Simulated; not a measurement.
Reading a saddle point

A first-order saddle point of CH$_{6}$FSi, doublet, PBE0-D4/def2-TZVP, with one imaginary mode of 852i cm⁻¹:

```
9
angstrom
F -0.5068 0.0075 0.0055
Si 0.6896 -0.5093 1.5089
C -0.8420 0.5173 -1.5301
H 0.4015 -0.9808 2.8980
H 1.4728 0.7488 1.5783
H 1.4598 -1.5560 0.7933
H -0.1631 1.3498 -1.6633
H -0.6226 -0.3585 -2.1267
H -1.8891 0.7813 -1.4637
```

Computed with an electronic-structure code (basis: def2-TZVPP and def2-QZVPP); correlated methods freeze the cores; orbitals are unrestricted. Extrapolation: Hartree–Fock as exp(−7.88 √X), correlation as X^−2.97.

Q: Which contacts change along the imaginary mode, and what lies on either side? (Judge from chemistry; the calculation decides.)

A: By the calculation: The step is SiH₃F ([F][SiH3]) + CH₃ → CH₃F ([CH3][F]) + SiH₃, with the molecules in contact on both sides. Shortening one way: F1–C3; lengthening the same way: F1–Si2.
| pair | one side (Å) | saddle (Å) | other side (Å) |
| --- | --- | --- | --- |
| F1–C3 | 3.38 | 1.65 | 1.38 |
| F1–Si2 | 1.60 | 1.99 | 3.21 |

Q: Which side is lower, and how far does the saddle lie above each? (An estimate is asked for; the value comes from the calculation.)

A: The calculation gives: The side with F1–Si2 short is lower by 164.7 kJ/mol; the saddle lies 270.2 kJ/mol above it and 105.4 kJ/mol above the other (CCSD(T) at an estimated basis limit (MP2 extrapolated from triple and quadruple zeta, plus CCSD(T) − MP2 in triple zeta); electronic energies).

T1 diagnostic: at most 0.025. ⟨S²⟩ of the unrestricted Hartree–Fock references: 0.75 to 0.78 (a pure state has 0.75).

Radical steps of this kind take place in plasma deposition and etching.

Labels in which every atom is bracketed show which atoms are joined, not bond orders.

For scale, one of the runs: CCSD(T)/def2-TZVPP, 188 basis functions, launched by `dft run in.yaml --threads 4 --pin off --events-out ev --progress --plain --max-ram 9574MiB`. The run took 120 s on 4 CPU threads of an Intel Xeon (shared host), with 5 GiB of host memory at its peak.
